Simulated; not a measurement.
Two isomers of C6H10: A = `C#CCCCC`, B = `CC1CC=CC1`.

Gas-phase electronic energies from the program, PBE0-D4/def2-TZVP geometries. CBS: MP2 limit from def2 TZ/QZ plus the TZ coupled-cluster correction, frozen cores. Functionals use def2-TZVPP. B3LYP here is the variant with VWN-RPA as its local correlation; programs differ in this. One conformer a species, not always the lowest.

A:

```xyz
16

C    -2.232   -1.136    1.821
C    -1.094   -1.225    1.448
C     0.285   -1.306    0.996
C     0.781   -0.018    0.336
C     0.034    0.336   -0.938
C     0.532    1.624   -1.569
H    -3.240   -1.065    2.154
H     0.922   -1.553    1.852
H     0.379   -2.140    0.291
H     1.848   -0.135    0.117
H     0.696    0.805    1.053
H    -1.034    0.418   -0.715
H     0.134   -0.489   -1.654
H     0.410    2.469   -0.885
H     1.594    1.558   -1.823
H    -0.014    1.858   -2.485
```

B:

```xyz
16

C     0.7983   -1.3112   -1.1673
C     0.5749   -0.3218   -0.0415
C     0.2957    1.1204   -0.5034
C    -0.6174    1.6533    0.5606
C    -1.1077    0.6793    1.3191
C    -0.6038   -0.6658    0.8878
H     1.6480   -1.0211   -1.7911
H    -0.0836   -1.3700   -1.8124
H     0.9969   -2.3152   -0.7830
H     1.4756   -0.2894    0.5822
H     1.2130    1.7048   -0.6212
H    -0.2075    1.1345   -1.4806
H    -0.8707    2.7030    0.6559
H    -1.8199    0.8174    2.1247
H    -1.3893   -1.2129    0.3473
H    -0.3026   -1.3052    1.7229
```

**Question.** Which isomer does CCSD(T)/CBS put lower? Give the gap. (Estimate.)

**Answer.** The calculation gave: B, by 28.8 kcal/mol.

**Question.** Give E(B) − E(A) in kcal/mol with PBE-D4, B3LYP, CCSD(T)/def2-SVP, B2PLYP, PBE0-D4, LDA (SPW92), CCSD/def2-TZVPP. (Best estimate.)

**Answer.** Computed: PBE-D4 -31.7, B3LYP -26.2, CCSD(T)/def2-SVP -30.6, B2PLYP -26.7, PBE0-D4 -33.8, LDA (SPW92) -37.5, CCSD/def2-TZVPP -28.9. None reverses the order clearly.

**Question.** Does the order hold for the free energy at 298.15 K (harmonic terms from PBE0-D4)? (Estimate.)

**Answer.** Computed: Yes: G(B) − G(A) = -25.6 kcal/mol, for one conformer each.

Largest T1 diagnostic: 0.010.

Leaving LDA and LC-ωPBE aside and taking each functional with its dispersion term where it has one, the values, not all of them listed here, spread over 7.8 kcal/mol, from PBE0-D4 to BLYP-D4. LDA lies −6.9 kcal/mol from PBE without D4. At CCSD(T), def2-SVP lies −1.8 kcal/mol from the extrapolated value and def2-TZVPP −0.4 kcal/mol.

Wall times of runs on species here (16 atoms): CCSD(T)/def2-SVP single point (2 runs), 1.5 to 2.5 s each; BLYP-D4/def2-TZVPP single point (2 runs), 1.6 to 2.7 s each; PBE-D4/def2-TZVPP single point (2 runs), 1.9 to 3 s each; PBE0-D4/def2-TZVPP single point (2 runs), 1.6 to 4.1 s each; PBE0-D4/def2-TZVP relaxation (2 runs), 9 to 10 s each; PBE0-D4/def2-TZVP vibrational analysis (2 runs), 90 s to 1.8 min each. They ran on one NVIDIA H100 GPU, with 2 threads of AMD EPYC 7R13. The hosts and some GPUs were shared, and the program was a development build.
